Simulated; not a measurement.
Reaction (isomerisation): `C1CSCO1` → `C=C(S)OC`

Gas-phase electronic energies from the program, PBE0-D4/def2-TZVP geometries. CBS: MP2 limit from def2 TZ/QZ plus the TZ coupled-cluster correction, frozen cores. Each species was taken in one conformer, which may not be the lowest.

| species | CCSD(T)/CBS(def2) energy (Eh) |
| --- | --- |
| `C1CSCO1` | -590.69647 |
| `C=C(S)OC` | -590.67346 |

Q: Work out ΔE.

A: ΔE = (-590.67346) − (-590.69647) = 0.02301 Eh = +60.4 kJ/mol.

Largest T1 diagnostic among the species: 0.012.

In def2-TZVPP, CCSD(T) changes the Hartree–Fock value by +7.3 kJ/mol (the triples alone add −1.3 kJ/mol) and MP2 changes it by +12.2 kJ/mol. From PBE to PBE0 (25 % exact exchange), in def2-TZVPP and without D4, ΔE moves by +12.0 kJ/mol.

Wall time of a run on species here: PBE0-D4/def2-TZVP vibrational analysis, 2.7 min. It ran on 4 threads of Arm Neoverse V1. Shared host; development build.
